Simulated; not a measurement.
Input (SVWN5/def2-TZVP):

Input:
```yaml
crystal:
  periodic: [false, false, false]
  atoms:
    - {symbol: C, position_ang: [-0.00121882, -0.00583875, 0.66227812]}
    - {symbol: C, position_ang: [0.00121882, 0.00583875, -0.66227812]}
    - {symbol: H, position_ang: [0.01665750, 0.91035156, 1.24013365]}
    - {symbol: H, position_ang: [-0.02119201, -0.93207417, 1.22382087]}
    - {symbol: H, position_ang: [0.02119201, 0.93207417, -1.22382087]}
    - {symbol: H, position_ang: [-0.01665750, -0.91035156, -1.24013365]}
basis:
  gaussian:
    orbitals: def2-TZVP
hamiltonian:
  xc: {name: SVWN5}
relax: {f_tol: 0.003, max_steps: 100}
```

Output:

```
Functional definition: SVWN5
integrals: 0.01 GiB planned
536 factors; their error is unknown
mean field: 0.16 GiB planned
mean field evaluation 1: about -2109.8696 eV, gradient 6.0e1 eV
mean field evaluation 2: about -2099.0014 eV, gradient 8.5e1 eV
mean field evaluation 4: about -2118.5430 eV, gradient 8.2e-1 eV
mean field evaluation 8: about -2118.5249 eV, gradient 3.9e-1 eV
mean field evaluation 16: about -2118.5251 eV, gradient 2.2e-5 eV
mean field -2118.52507906 eV, -77.8543606676 hartree, gradient 9.9e-6 eV, S^2 0.000000; 0 other end points of the search recorded, 0 dependent functions left out
the calculation of the forces begins
reference -2118.52510581 eV, -77.8543616505 hartree; 8, 8 occupied and 78, 78 virtual orbitals, 536 factors
relax step   1: F+E_penalty+E_count = -2118.52507906 eV  Δ(F+E_penalty+E_count) = +0.000e0 eV  max|allowed force component| = 4.377e-1 eV/Å  Δτ_max = 0.0000 Å  (26 SCF iters, accepted)
these checks for a lower state are left out or cut short: starts, cluster_reference, orbital_swaps, neighbouring_geometries, increment
integrals: 0.01 GiB planned
536 factors; their error is unknown
mean field: 0.16 GiB planned
mean field -2118.53310595 eV, -77.8546556503 hartree, gradient 8.0e-6 eV, S^2 0.000000; 0 other end points of the search recorded, 0 dependent functions left out
the calculation of the forces begins
reference -2118.53313285 eV, -77.8546566389 hartree; 8, 8 occupied and 78, 78 virtual orbitals, 536 factors
relax step   2: F+E_penalty+E_count = -2118.53310595 eV  Δ(F+E_penalty+E_count) = -8.027e-3 eV  max|allowed force component| = 1.284e-1 eV/Å  Δτ_max = 0.0080 Å  (29 SCF iters, accepted)
these checks for a lower state are left out or cut short: starts, cluster_reference, orbital_swaps, neighbouring_geometries, increment
integrals: 0.01 GiB planned
536 factors; their error is unknown
mean field: 0.16 GiB planned
mean field evaluation 32: about -2118.5338 eV, gradient 8.1e-6 eV
mean field -2118.53381755 eV, -77.8546818011 hartree, gradient 8.1e-6 eV, S^2 0.000000; 0 other end points of the search recorded, 0 dependent functions left out
the calculation of the forces begins
reference -2118.53384451 eV, -77.8546827919 hartree; 8, 8 occupied and 78, 78 virtual orbitals, 536 factors
relax step   3: F+E_penalty+E_count = -2118.53381755 eV  Δ(F+E_penalty+E_count) = -7.116e-4 eV  max|allowed force component| = 8.363e-3 eV/Å  Δτ_max = 0.0031 Å  (29 SCF iters, accepted)
these checks for a lower state are left out or cut short: starts, cluster_reference, orbital_swaps, neighbouring_geometries, increment
integrals: 0.01 GiB planned
536 factors; their error is unknown
mean field: 0.16 GiB planned
mean field -2118.53381426 eV, -77.8546816804 hartree, gradient 8.1e-6 eV, S^2 0.000000; 0 other end points of the search recorded, 0 dependent functions left out
the calculation of the forces begins
reference -2118.53384123 eV, -77.8546826712 hartree; 8, 8 occupied and 78, 78 virtual orbitals, 536 factors
relax step   4: F+E_penalty+E_count = -2118.53381426 eV  Δ(F+E_penalty+E_count) = +3.284e-6 eV  max|allowed force component| = 1.269e-2 eV/Å  Δτ_max = 0.0009 Å  (29 SCF iters, rejected (line search))
these checks for a lower state are left out or cut short: starts, cluster_reference, orbital_swaps, neighbouring_geometries, increment
integrals: 0.01 GiB planned
536 factors; their error is unknown
mean field: 0.16 GiB planned
mean field -2118.53381976 eV, -77.8546818824 hartree, gradient 8.1e-6 eV, S^2 0.000000; 0 other end points of the search recorded, 0 dependent functions left out
the calculation of the forces begins
reference -2118.53384672 eV, -77.8546828732 hartree; 8, 8 occupied and 78, 78 virtual orbitals, 536 factors
relax step   5: F+E_penalty+E_count = -2118.53381976 eV  Δ(F+E_penalty+E_count) = -2.213e-6 eV  max|allowed force component| = 4.752e-4 eV/Å  Δτ_max = 0.0004 Å  (29 SCF iters, accepted)
integrals: 0.01 GiB planned
536 factors; their error is unknown
mean field: 0.16 GiB planned
mean field evaluation 64: about -2118.5336 eV, gradient 3.9e-1 eV
mean field -2118.53381976 eV, -77.8546818824 hartree, gradient 8.1e-6 eV, S^2 0.000000; 1 other end points of the search recorded, 0 dependent functions left out
the calculation of the forces begins
reference -2118.53384672 eV, -77.8546828732 hartree; 8, 8 occupied and 78, 78 virtual orbitals, 536 factors
Total energy: -2118.53384672 eV, -77.8546828732 hartree
Atom 0 at    -0.001218    -0.005833     0.661577 Å, force     0.000001     0.000004    -0.000475 eV/Å
Atom 1 at     0.001218     0.005833    -0.661577 Å, force    -0.000001    -0.000004     0.000475 eV/Å
Atom 2 at     0.016861     0.920588     1.244415 Å, force     0.000000     0.000009    -0.000031 eV/Å
Atom 3 at    -0.021411    -0.942384     1.227920 Å, force    -0.000000    -0.000008    -0.000031 eV/Å
Atom 4 at     0.021411     0.942384    -1.227920 Å, force     0.000000     0.000008     0.000031 eV/Å
Atom 5 at    -0.016861    -0.920588    -1.244415 Å, force    -0.000000    -0.000009     0.000031 eV/Å
Dipole moment:     0.000000    -0.000000    -0.000000 e Å
```
